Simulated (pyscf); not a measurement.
7 gas-phase steps of one pattern: four-centre exchange on the singlet surface, As–Si + H–H or Ge–P + H–H or H–H + N–Si or H–H + P–Si broken and As–H + H–Si or Ge–H + H–P or H–N + H–Si or H–P + H–Si formed. Optimised with ωB97X-D3(BJ)/def2-SVP in PySCF. Electronic energies in kcal/mol, from the separated reactants; ΔE‡ and ΔE at ωB97M-D3(BJ)/def2-TZVP. Rows were drawn at random from the steps of this pattern with a verified saddle, stable references and no exit in the data more than 5 kcal/mol lower.

```csv
row,step,ΔE,ΔE‡
1,H₂P–GeH₃ + H₂ → PH₃ + GeH₄,-0.7,63.2
2,H₃Si–PH–GeH₃ + H₂ → H₂P–GeH₃ + SiH₄,+0.2,62.4
3,H₃Si–AsH–GeH₃ + H₂ → H₃Ge–AsH₂ + SiH₄,+2.2,65.4
4,H₂B–NH–SiH₃ + H₂ → H₂B–NH₂ + SiH₄,+3.2,60.7
5,F–SiH₂–NH–SiH₃ + H₂ → H₂N–SiH₂–F + SiH₄,+6.8,54.1
6,H₃Si–NH–SiH₂–Cl + H₂ -> H₂N–SiH₂–Cl + SiH₄,+6.8,?
7,H₃Si–NH–SiH₃ + H₂ → H₂N–SiH₃ + SiH₄,+7.5,50.5
```

Task: From a straight line through the complete rows, estimate the missing barrier and say how far the line can be trusted.

Result: Over the 6 complete rows the means are +3.2 (ΔE) and 59.4 (ΔE‡); least squares gives b = -1.54 and a = 64.3 kcal/mol, with residuals of 2.4 kcal/mol (root mean square; largest 4.5, row 3). For row 6: 64.3 + -1.54 × (+6.8) = 53.8 kcal/mol. The computed barrier is 53.4 kcal/mol, 0.4 under the line. The scatter is small against the spread of the barriers (50.5 to 65.4), but six rows are few and the slope is negative, against the usual rule that barriers rise with the reaction energy. The line largely follows the change from P and As to N, whose steps here are more uphill yet have lower barriers, so it shouldn't be read as an effect of ΔE or carried over to other steps. Each barrier is that of the saddle found. Elements up to Kr have no core potential and no relativistic terms here.
